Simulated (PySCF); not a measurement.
Screening by computed properties: pick the candidate that meets the target.

Each SMILES stands for a single optimised conformer of the isolated species, non-relativistic unless stated. Electronic properties by PySCF.

Dipoles, sizes and rotational constants follow the conformer. The torsions of the flexible species, by atom-mapped SMILES:
- `[CH:1]#[C:2][C@@H:3]([CH2:4][SiH3:5])[CH2:6][C:7]([F:8])([F:9])[F:10]`: C2–C3–C4–Si5 -64°, C2–C3–C6–C7 69°, C3–C6–C7–F8 172°
- `[CH3:1][C@@H:2]1[SiH2:3][CH2:4][C@@H:5]1[C:6]([F:7])=[C:8]([F:9])[F:10]`: C4–C5–C6–F7 -46°
- `[CH:1]#[C:2][CH2:3][CH2:4][CH2:5][CH:6]=[CH2:7]`: C2–C3–C4–C5 64°, C3–C4–C5–C6 -179°, C4–C5–C6–C7 -116°
- `[O:1]=[CH:2][c:3]1[cH:4][cH:5][cH:6][o:7]1`: O1–C2–C3–C4 0°
- `[CH3:1][SiH2:2][C@@H:3]([SiH3:4])/[C:5]([C:6]#[N:7])=[CH:8]\[F:9]`: C1–Si2–C3–Si4 -57°, Si2–C3–C5–C6 -73°
- `[CH3:1][C:2]#[C:3][CH2:4][S:5][CH2:6][CH3:7]`: C3–C4–S5–C6 -57°, C4–S5–C6–C7 -74°
- `[F:1][c:2]1[cH:3][cH:4][c:5]([CH:6]2[CH2:7][CH2:8]2)[o:9]1`: C4–C5–C6–C7 145°

Task: Wanted: dipole moment between 1.7 D and 2.2 D (PBE0/pcSseg-1) and HOMO–LUMO gap below 7.5 eV (PBE0/pcSseg-1), at GFN2-xTB geometries. Which candidate meets both?
A. `n12nnc(C#N)c2cccc1`
B. `C#CCCCC=C`
C. `C[C@@H]1[SiH2]C[C@@H]1C(F)=C(F)F`
D. `FC(Cl)Cl`
E. `C#C[C@@H](C[SiH3])CC(F)(F)F`
F. `O=Cc1ccco1`
G. `O=c1ccocc1`

Result: C. Computed values:
```csv
species,dipole moment,HOMO–LUMO gap
C#CCCCC=C,0.54 D,7.79 eV
FC(Cl)Cl,1.43 D,8.80 eV
C[C@@H]1[SiH2]C[C@@H]1C(F)=C(F)F,1.99 D,7.22 eV
C#C[C@@H](C[SiH3])CC(F)(F)F,2.35 D,8.56 eV
O=Cc1ccco1,3.70 D,5.46 eV
O=c1ccocc1,3.92 D,6.00 eV
n12nnc(C#N)c2cccc1,7.59 D,5.00 eV
```

Task: Wanted: smallest rotational constant above 1.3 GHz (GFN2-xTB) and HOMO energy below -7.4 eV (PBE0/pcSseg-1), at GFN2-xTB geometries. Which candidate meets both?
A. `C#C[C@@H](C[SiH3])CC(F)(F)F`
B. `C[SiH2][C@@H]([SiH3])/C(C#N)=C\F`
C. `FC(Cl)Cl`
D. `C[C@@H]1[SiH2]C[C@@H]1C(F)=C(F)F`
E. `CC#CCSCC`
F. `O=Cc1ccco1`
G. `c1cc(oc1F)C1CC1`

Result: C. Computed values:
| species | smallest rotational constant | HOMO energy |
| --- | --- | --- |
| C#C[C@@H](C[SiH3])CC(F)(F)F | 0.501 GHz | -8.02 eV |
| C[C@@H]1[SiH2]C[C@@H]1C(F)=C(F)F | 0.673 GHz | -7.17 eV |
| C[SiH2][C@@H]([SiH3])/C(C#N)=C\F | 0.817 GHz | -7.54 eV |
| c1cc(oc1F)C1CC1 | 0.920 GHz | -6.10 eV |
| CC#CCSCC | 0.970 GHz | -6.34 eV |
| O=Cc1ccco1 | 1.651 GHz | -7.29 eV |
| FC(Cl)Cl | 2.337 GHz | -9.22 eV |

Timing: 10 timed runs behind this (PBE0/pcSseg-1 NMR shielding; inputs of 5 to 19 atoms) needed 4.4 s to 1.7 min of wall time each (median 35 s), on one thread of various AMD EPYC, Arm Neoverse and Intel Xeon processors (where recorded). Some hosts were shared with other jobs, which can slow a run.
